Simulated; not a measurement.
# Molecular dynamics of BClH3

The input (input.yaml):

```yaml
crystal:
  periodic: [false, false, false]
  atoms:
    - { symbol: B, position_ang: [0.0, 0.0, -0.057206] }
    - { symbol: Cl, position_ang: [1.0e-06, 0.0, 2.231572] }
    - { symbol: H, position_ang: [1.098728, 0.0, -0.569722] }
    - { symbol: H, position_ang: [-1.098728, 0.0, -0.569723] }
    - { symbol: H, position_ang: [0.0, 1.0e-06, 3.665079] }
magnetization:
  spin_polarized: true
  initial_magnetization: 1
basis:
  gaussian: { orbitals: def2-SVP }
hamiltonian:
  xc: revpbe
  dispersion: d4
md:
  timestep: 0.5
  n_steps: 200
  ensemble: nve
  temperature: 100.0
  initial_velocities: maxwell_boltzmann
  seed: 2469
```

Launched with:

```bash
$ dft run input.yaml --threads 1 --pin off --max-ram 2048MiB --backend cpu --events-out ev --progress --plain --runs-dir out
```

It starts at the highest image of a converged band. Of that band: A vibrational analysis at the climbing image gives 2 clearly imaginary modes (804i, 374i cm⁻¹): a point of higher order, so a lower path passes nearby.

Output, in part (step lines, the closing report, with atoms numbered from 0):

```
md step     0: t =     0.00 fs  T =   100.0 K  F+E_penalty+E_count = -13237.46887704 eV  E_kin = 0.038778 eV  conserved = -13237.43009904 eV  (81 SCF iters)
md step     1: t =     0.50 fs  T =    99.4 K  F+E_penalty+E_count = -13237.46862638 eV  E_kin = 0.038530 eV  conserved = -13237.43009642 eV  (32 SCF iters)
md step     2: t =     1.00 fs  T =    97.2 K  F+E_penalty+E_count = -13237.46779894 eV  E_kin = 0.037711 eV  conserved = -13237.43008784 eV  (29 SCF iters)
md step     3: t =     1.50 fs  T =    94.0 K  F+E_penalty+E_count = -13237.46653139 eV  E_kin = 0.036456 eV  conserved = -13237.43007513 eV  (28 SCF iters)
md step     4: t =     2.00 fs  T =    90.2 K  F+E_penalty+E_count = -13237.46502648 eV  E_kin = 0.034966 eV  conserved = -13237.43006070 eV  (28 SCF iters)
md step     5: t =     2.50 fs  T =    86.3 K  F+E_penalty+E_count = -13237.46351535 eV  E_kin = 0.033468 eV  conserved = -13237.43004700 eV  (28 SCF iters)
md step     6: t =     3.00 fs  T =    83.0 K  F+E_penalty+E_count = -13237.46222008 eV  E_kin = 0.032184 eV  conserved = -13237.43003571 eV  (28 SCF iters)
md step     7: t =     3.50 fs  T =    80.7 K  F+E_penalty+E_count = -13237.46132429 eV  E_kin = 0.031296 eV  conserved = -13237.43002801 eV  (28 SCF iters)
[... lines left out ...]
Total energy: -13238.46888149 eV, -486.5047580381 hartree
Atom 0 at    -0.086720    -0.266241     0.502166 Å, force    -0.314997     2.202621    -4.805909 eV/Å
Atom 1 at     0.013217     0.088060     2.140430 Å, force     0.186722    -0.518348     3.668969 eV/Å
Atom 2 at     1.190907     0.194839     0.288669 Å, force    -0.538478    -0.386678    -0.618363 eV/Å
Atom 3 at    -1.032007     0.502002     0.033429 Å, force     0.792062    -1.170460     0.059839 eV/Å
Atom 4 at     0.306321    -0.938580    -0.589951 Å, force    -0.125309    -0.127135     1.695463 eV/Å
Dipole moment:     0.135858    -0.079076    -0.001562 e Å
```

The steps, from the saved trajectory:

```csv
time (fs),T (K),potential energy less start (eV),conserved less start (meV/atom)
0.0,100,0.000,0.00
3.0,83,0.007,0.01
6.0,91,0.003,0.01
9.0,156,-0.022,0.02
12.0,274,-0.067,0.00
15.0,418,-0.123,0.02
18.0,666,-0.220,-0.02
21.0,839,-0.287,-0.01
24.0,991,-0.346,-0.01
27.0,1139,-0.403,-0.02
30.0,1207,-0.429,0.00
33.0,1222,-0.435,-0.03
36.0,1220,-0.434,0.00
39.0,1341,-0.482,-0.05
42.0,1289,-0.461,0.01
45.0,1185,-0.421,-0.01
48.0,1074,-0.378,0.01
51.0,1039,-0.364,-0.05
54.0,750,-0.252,-0.04
57.0,331,-0.089,0.05
60.0,481,-0.147,0.10
63.0,1417,-0.511,-0.06
66.0,2246,-0.833,-0.18
69.0,2297,-0.853,-0.17
72.0,1833,-0.673,-0.07
75.0,1459,-0.528,-0.14
78.0,1378,-0.494,0.26
81.0,2620,-0.979,-0.37
84.0,2719,-1.016,-0.10
87.0,2740,-1.024,-0.03
90.0,3181,-1.196,-0.31
93.0,2786,-1.041,0.23
96.0,3163,-1.188,-0.13
99.0,2954,-1.107,-0.10
```

All steps were run. The conserved energy stayed within 0.39 meV per atom of its start (net change -0.0078 meV per atom), so the integration is sound. The system heated up, since it started high on the potential surface and ran downhill. A run of 0.1 ps of so small a system gives no equilibrium averages.

The step under study would form Cl2–H5 and break B1–Cl2. These pairs go: Cl2–H5 1.43 → 2.93 Å, B1–Cl2 2.29 → 1.68 Å. In the last frame they stand as before the step (other bonds may differ from the relaxed reactants and products). Also joined: B1–H5 3.72 → 1.34 Å. It ends as one piece, BClH3. Pairs count as bonded within 1.25 times the sum of covalent radii (0.12 Å more for H–H).

Last frame:

```xyz
5
Properties=species:S:1:pos:R:3
B -0.087 -0.266 0.502
Cl 0.013 0.088 2.140
H 1.191 0.195 0.289
H -1.032 0.502 0.033
H 0.306 -0.939 -0.590
```

Run time: 4.2 min on 1 thread of Arm Neoverse V1 (shared host), peak memory 0.086 GiB.
